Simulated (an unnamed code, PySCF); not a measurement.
Wanted: the gas-phase enthalpy of formation of C=COC(=C)F [1-ethenoxy-1-fluoroethene] at 298 K. Reaction (SMILES): C=COC(=C)F + 3 C (CH4) + O (H2O) -> 2 C=C (C2H4) [ethene] + CF (CH3F) + 2 CO (CH4O) [methanol]; bond separation energy.

Geometries: B3LYP-D3(BJ)/def2-TZVP minima from the unnamed code, one conformer each, not searched for the lowest. Valence correlation only, unless marked. UHF or UKS for open shells. No spin-orbit coupling. Non-relativistic. Basis-set limits of correlation are two-point, X^-3; Hartree-Fock from the larger set. The bracket is a focal-point correction in the basis named. Thermal terms are rigid-rotor harmonic-oscillator values from B3LYP-D3(BJ) frequencies (unnamed code or PySCF) at 298.15 K and 1 atm. 1 Eh = 627.5095 kcal/mol. PBE is always shown; the other two functionals were drawn at random. The atomisation route leaves out scalar relativity and anharmonic zero-point terms, the atoms' spin-orbit terms, and in the frozen-core level the core correlation. Atomic data: G2/97 table in ASE.

Tabulated enthalpies of formation of the partners: C (CH4) -17.8 kcal/mol, ATcT 1.112; C=C (C2H4) 12.6 kcal/mol, ATcT 1.112; CF (CH3F) -56.5 kcal/mol, ATcT 1.112; CO (CH4O) -48.0 kcal/mol, ATcT 1.112; O (H2O) -57.8 kcal/mol, ATcT 1.112.

```csv
level,computed ΔH of the reaction (kcal/mol),ΔHf by atomisation and measured atoms (kcal/mol)
PBE/def2-TZVPD (unnamed code),37.5,-88.8
B3LYP-D3(BJ)/def2-TZVPD (unnamed code + dftd3),34.9,-52.1
PBE0-D4/def2-TZVPD (unnamed code + dftd4),37.6,-61.3
"RI-MP2/CBS(cc-pVTZ,cc-pVQZ)+[CCSD(T)-MP2]/cc-pVTZ (unnamed code)",34.5,-49.8
```

Task: Derive ΔHf from the reaction at each level, and compare how far the levels part by the two routes.

Result: 
The partners sum to -16.1 kcal/mol (products minus other reactants), so ΔHf = (-16.1 - ΔH):
- PBE/def2-TZVPD: -53.6
- B3LYP-D3(BJ)/def2-TZVPD: -51.0
- PBE0-D4/def2-TZVPD: -53.7
- RI-MP2/CBS(cc-pVTZ,cc-pVQZ)+[CCSD(T)-MP2]/cc-pVTZ: -50.6
All levels span 3.1 kcal/mol by the reaction and 39.0 by atomisation; without PBE they span 3.1 and 11.5. The target has no sound value in the tables used.
